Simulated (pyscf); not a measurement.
## Concerted two-bond exchange: HO–GaH–PH₂ → HO–PH–GaH₂

Gas phase, singlet surface, charge 0. Bonds broken: P1–H6, Ga2–O5. Bonds formed: P1–O5, Ga2–H6. Single points on ωB97X-D3(BJ)/def2-SVP structures (PySCF, gas phase). Correlated levels are frozen-core, on RHF or UHF. ΔMP2 is the change of the MP2 total energy from the triple- to the quadruple-zeta basis.

Transition state (Å):

```xyz
7

P      1.7113     0.7810     0.0689
Ga    -0.4019    -0.1599    -0.2497
H      1.5614     1.8780    -0.8411
H     -1.1110    -1.3005    -1.0111
O      0.0152    -0.1387     1.5743
H     -0.5436     1.4485    -0.2376
H      0.3908    -0.9426     1.9596
```

One imaginary mode, 743i cm⁻¹; descent along it reached the two sides named, in the forms told below.

```
bond    change  reactant side (Å)  saddle  product side
------  ------  -----------------  ------  ------------
P1–H6   breaks              1.423   2.371           3.4
Ga2–O5  breaks              1.788   1.871         2.145
P1–O5    forms                3.4   2.447         1.799
Ga2–H6   forms                2.8   1.615         1.557
```

Electronic energies relative to the reactant's lowest minimum found (eV):

```csv
level,barrier,reaction energy,reverse barrier
ωB97X-D3(BJ)/def2-TZVP,3.25,+1.07,2.18
PBE/def2-TZVP,2.89,+1.05,1.84
r²SCAN/def2-TZVP,3.06,+1.11,1.96
B3LYP-D3(BJ)/def2-TZVP,3.06,+1.05,2.01
PBE0-D3(BJ)/def2-TZVP,3.16,+1.06,2.09
M06-2X/def2-TZVP,3.24,+1.20,2.04
ωB97M-D3(BJ)/def2-TZVP,3.13,+1.04,2.10
HF/def2-TZVP,3.60,+1.07,2.54
MP2/def2-QZVPP,3.38,+1.21,2.17
CCSD/def2-TZVPP,3.29,+1.16,2.13
CCSD(T)/def2-TZVPP,3.18,+1.17,2.01
CCSD(T)/def2-TZVPP + ΔMP2(QZVPP),3.17,+1.15,2.02
```

With CCSD(T)/def2-TZVPP + ΔMP2(QZVPP) energies and thermal terms (ideal gas, 1 atm, RRHO with modes under 100 cm⁻¹ raised to 100, one conformer, R ln 2 for chiral ones without a mode under 150 cm⁻¹), in eV:

```tsv
T (K)	ΔH‡	ΔG‡	ΔH	ΔG
298	3.09	3.13	+1.13	+1.11
600	3.07	3.17	+1.13	+1.10
900	3.05	3.23	+1.13	+1.08
1200	3.03	3.29	+1.13	+1.06
```

On the product side the descent ends in a point that may be a rotor saddle (no frequency run), 0.14 eV over the lowest minimum found and 2.04 eV under the saddle at ωB97X-D3(BJ)/def2-TZVP. What is counted as broken (Ga–O) persists as a longer contact within the product molecule where the descent ends; the lowest minimum found has it open. The same reactants have a lower exit, to HP=GaH + H₂O (highest point, the separated products, at +1.91 eV at ωB97M-D3(BJ)/def2-TZVP, against +3.13 eV here). One saddle was located; it need not be the lowest between these sides. The CCSD(T) − MP2 part came from the unnamed code, without density fitting, on the same reference. The frozen core leaves the outer d or s,p core shells of the metals and heavy elements correlated in the MP2 and CC values, and def2-TZVPP describes them poorly, which can shift differences by a few kcal/mol. Elements up to Kr have no core potential and no relativistic terms here.
